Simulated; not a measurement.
**Relaxing SiRh2**

Method: DFT PBE, scalar-relativistic, plane waves, PAW. Cutoff 420 eV, Γ-centred k mesh, Gaussian smearing, no spin polarisation in the final step.

The start puts SiRh2 on the beta-cristobalite structure type (Fd-3m, No. 227), with Rh in place of O, at a guessed volume.

```xyz
6
Lattice="0.0000 3.5806 3.5806 3.5806 0.0000 3.5806 3.5806 3.5806 0.0000" Properties=species:S:1:pos:R:3 pbc="T T T"
Si    3.5806    3.5806    3.5806
Si    5.3709    5.3709    5.3709
Rh    4.4757    4.4757    4.4757
Rh    4.4757    2.6854    2.6854
Rh    2.6854    2.6854    4.4757
Rh    2.6854    4.4757    2.6854
```

Steps on the 4×4×4 mesh (6 atoms). 12 of 16 steps are shown, and the free energy counts from the last. Trial steps that were taken back and renewals of the plane-wave basis can be among the rows.

```
step  ΔF (meV/atom) V (Å³/atom) P (GPa)
   1        11413.6        15.30   316.12
   2         7676.2        17.65   204.52
   4         3172.7        23.12    79.41
   5         2020.2        26.19    43.05
   6         1441.3        29.62    12.42
   8         1382.0        31.18     0.02
   9          731.5        31.18    24.11
  11          116.7        38.20     6.62
  12           23.7        42.22     1.29
  13           19.5        43.55    -0.09
  15            0.1        44.18     0.15
  16            0.0        44.18     0.15
```

A final relaxation ran on a 6×6×6 mesh. The relaxed crystal, Fd-3m (No. 227):

```
Si Rh
1.0
     0.00000    5.10276    5.10276
     5.10276    0.00000    5.10276
     5.10276    5.10276    0.00000
Si Rh
2 4
Cartesian
  5.1028 5.1028 5.1028
  7.6541 7.6541 7.6541
  6.3785 6.3785 6.3785
  6.3785 3.8271 3.8271
  3.8271 3.8271 6.3785
  3.8271 6.3785 3.8271
```

| Item | Value |
| --- | --- |
| Volume per atom | 44.29 Å³ |
| Density | 2.92 g/cm³ |
| Energy over the elements | 1.64 eV/atom |
| Gap on the 6×6×6 mesh | 0 eV (a metal) |

Formation energies are uncorrected and refer to the elements' standard structures at the same level.

The final run used a 6×6×6 mesh on its 6-atom cell and 0.10 eV smearing. For metals, differences of a few meV/atom aren't resolved.

A structure relaxed within its symmetry needn't be a true minimum.

Cost: 3 runs of about 1.7 core-minutes in all, on Arm Neoverse V2 (shared hosts).